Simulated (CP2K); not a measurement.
# C4H8O (2-butanone): PM3

Aim: the vertical singlet–triplet gap of C4H8O (2-butanone) at PM3, from 2 runs. 

The results are computed with CP2K 2026.2.

7 further runs of the same task are left out: 3 that didn't finish, 4 set aside as unsound or not needed.

### 1 Starting point

The species is C4H8O (13 atoms), meant as a singlet with charge 0. SMILES: `CCC(C)=O`. Geometry: relaxed at PBE0-D4/def2-TZVP. This is one conformer, not always the lowest.

Bond lengths: C1–C2 1.527 Å, C2–C3 1.512 Å, C3–C4 1.505 Å, C3–O5 1.206 Å, C1–H6 1.091 Å, C1–H7 1.092 Å, C1–H8 1.093 Å, C2–H9 1.094 Å, C2–H10 1.092 Å, C4–H11 1.093 Å, C4–H12 1.095 Å, C4–H13 1.088 Å. Some angles: C1–C2–C3 110.3°, C2–C3–C4 116.7°, C2–C3–O5 121.3°, C4–C3–O5 121.9°, C1–C2–H9 109.9°, C1–C2–H10 110.0°, C3–C2–H9 110.1°, C3–C2–H10 107.8°, C2–C1–H6 110.6°, C2–C1–H7 110.5°.

### 2 The energy at PM3

Contents of molecule.xyz:

```xyz
13

C     -1.145600     1.128600    -0.438000
C      0.104000     0.866600     0.400200
C      0.917600    -0.253800    -0.206600
C      0.580900    -1.652300     0.236700
O      1.778900    -0.032900    -1.021800
H     -1.729800     1.946300    -0.012200
H     -0.871200     1.401500    -1.458700
H     -1.791800     0.248500    -0.484700
H     -0.181700     0.612400     1.425300
H      0.731300     1.759600     0.423400
H     -0.499800    -1.816400     0.230900
H      0.914800    -1.787200     1.270500
H      1.077500    -2.382200    -0.399800
```

Contents of mol.inp:

```
&GLOBAL
  PROJECT mol
  RUN_TYPE ENERGY
  PRINT_LEVEL MEDIUM
&END

&FORCE_EVAL
  METHOD QUICKSTEP
  &DFT
    &QS
      METHOD PM3
      EPS_DEFAULT 1.0E-10
      &SE
        &COULOMB
          CUTOFF [angstrom] 50
          RC_RANGE [angstrom] 0
        &END
        &EXCHANGE
          CUTOFF [angstrom] 50
          RC_RANGE [angstrom] 0
        &END
      &END
    &END
    &POISSON
      PERIODIC NONE
      POISSON_SOLVER ANALYTIC
    &END
    &SCF
      SCF_GUESS ATOMIC
      EPS_SCF 1.0E-06
      MAX_SCF 40
      &OT
        MINIMIZER DIIS
        PRECONDITIONER FULL_ALL
      &END
      &OUTER_SCF
        EPS_SCF 1.0E-06
        MAX_SCF 5
      &END
    &END
    &PRINT
      &MOMENTS
        PERIODIC F
        REFERENCE COM
        MAX_MOMENT 1
      &END
      &MO_CUBES
        NLUMO 1
        NHOMO -1
        WRITE_CUBE F
      &END
      &HIRSHFELD OFF
      &END
    &END
  &END
  &SUBSYS
    &CELL
      ABC 13.6 14.3 12.9
      PERIODIC NONE
    &END
    &TOPOLOGY
      COORD_FILE_NAME molecule.xyz
      COORD_FILE_FORMAT XYZ
      &CENTER_COORDINATES
      &END
    &END
  &END
&END
```

On the command line:

```sh
$ OMP_NUM_THREADS=1 cp2k.psmp -i mol.inp -o mol.out
```

Output (excerpt; [...] marks lines left out):

```text
CP2K| version string:                                       CP2K version 2026.2
[...]
 GLOBAL| Method name                                                        CP2K
[...]
 GLOBAL| Run type                                                         ENERGY
[...]
                             - Atoms:                                         13
[...]
                             - Spherical basis functions:                     28
[...]
 Number of electrons:                                                         30
[...]
     1 OT DIIS     0.15E+00    0.0     0.35098264       -26.6163069662 -2.66E+01
[...]
     7 OT DIIS     0.15E+00    0.0     0.00000060       -32.7663356843 -2.13E-10
  *** SCF run converged in     7 steps ***
  Core-core repulsion energy [eV]:                           2327.14138085560853
  Core Hamiltonian energy [eV]:                             -1365.77540581129915
  Two-electron integral energy [eV]:                        -3705.96662584327123
  Electronic energy [eV]:                                   -3218.75871873293454
  Total energy [eV]:                                         -891.61733787732635
  Atomic reference energy [eV]:                               889.14798076569821
  Heat of formation [kcal/mol]:                               -56.94473229846074
[...]
 SE_DIPOLE| Moment [Debye]          1.92971632       0.45914766      -1.72466330
 SE_DIPOLE| Derivative [a.u.]       0.00000000       0.00000000       0.00000000
 *** WARNING in qs_scf_post_se.F:140 :: Printing of MO cube files not ***
 *** implemented for Semi-Empirical method.                           ***
 ENERGY| Total FORCE_EVAL ( QS ) energy [hartree]            -32.766335684265485
[...]
```

It took 0.62 s on 1 thread of Arm Neoverse V1, shared host.

### 3 The triplet, same level

molecule.xyz is that of step 2.

Contents of job.inp:

```
&GLOBAL
    PROJECT_NAME job
    RUN_TYPE ENERGY
    PRINT_LEVEL MEDIUM
&END
&FORCE_EVAL
    METHOD QUICKSTEP
    &DFT
        CHARGE 0
        MULTIPLICITY 3
        UKS T
        &QS
            METHOD PM3
            EPS_DEFAULT 1.0E-10
            &SE
                &COULOMB
                    CUTOFF [angstrom] 50
                    RC_RANGE [angstrom] 0
                &END
                &EXCHANGE
                    CUTOFF [angstrom] 50
                    RC_RANGE [angstrom] 0
                &END
            &END
        &END
        &POISSON
            PERIODIC NONE
            POISSON_SOLVER ANALYTIC
        &END
        &SCF
            SCF_GUESS ATOMIC
            EPS_SCF 1.0E-06
            MAX_SCF 40
            &OT ON
                MINIMIZER DIIS
                PRECONDITIONER FULL_ALL
            &END
            &OUTER_SCF
                EPS_SCF 1.0E-06
                MAX_SCF 5
            &END
        &END
        &PRINT
            &MOMENTS
                PERIODIC F
                REFERENCE COM
                MAX_MOMENT 1
            &END
            &MO_CUBES
                NLUMO 1
                NHOMO -1
                WRITE_CUBE F
            &END
            &HIRSHFELD OFF
            &END
        &END
    &END
    &SUBSYS
        &CELL
            ABC [angstrom] 13.6 14.3 12.9
            PERIODIC NONE
        &END
        &TOPOLOGY
            COORD_FILE_NAME molecule.xyz
            COORD_FILE_FORMAT XYZ
            &CENTER_COORDINATES
            &END
        &END
    &END
&END
```

On the command line:

```sh
$ OMP_NUM_THREADS=1 cp2k.psmp job.inp > job.out
```

Output (excerpt; [...] marks lines left out):

```text
CP2K| version string:                                       CP2K version 2026.2
[...]
 GLOBAL| Method name                                                        CP2K
[...]
 GLOBAL| Run type                                                         ENERGY
[...]
                             - Atoms:                                         13
[...]
                             - Spherical basis functions:                     28
[...]
 Number of electrons:                                                         16
[...]
     1 OT DIIS     0.15E+00    0.0     0.16877869       -26.6471464686 -2.66E+01
[...]
    13 OT DIIS     0.15E+00    0.0     0.00000072       -32.6714225107 -5.44E-10
  *** SCF run converged in    13 steps ***
  Core-core repulsion energy [eV]:                           2327.14138085560853
  Core Hamiltonian energy [eV]:                             -1349.44553415452606
  Two-electron integral energy [eV]:                        -3733.46093155767994
  Electronic energy [eV]:                                   -3216.17599993336626
  Total energy [eV]:                                         -889.03461907775772
  Atomic reference energy [eV]:                               889.14798076569821
  Heat of formation [kcal/mol]:                                 2.61418283417774
[...]
 SE_DIPOLE| Moment [Debye]          1.13249505       0.23442573      -0.88627044
 SE_DIPOLE| Derivative [a.u.]       0.00000000       0.00000000       0.00000000
 *** WARNING in qs_scf_post_se.F:140 :: Printing of MO cube files not ***
 *** implemented for Semi-Empirical method.                           ***
 ENERGY| Total FORCE_EVAL ( QS ) energy [hartree]            -32.671422510676692
[...]
```

It took 1.1 s on 1 thread of Arm Neoverse V1, shared host.

### 4 What came out

At PM3:

```
                                        quantity           value
                           singlet: total energy    -32.76634 Eh
                          singlet: dipole moment          2.63 D
                      singlet: heat of formation  -56.9 kcal/mol
                           triplet: total energy    -32.67142 Eh
                          triplet: dipole moment          1.46 D
                      triplet: heat of formation    2.6 kcal/mol
vertical energy of the triplet above the singlet        2.583 eV
```

At this shape the triplet lies 2.58 eV (249 kJ/mol) above the singlet.
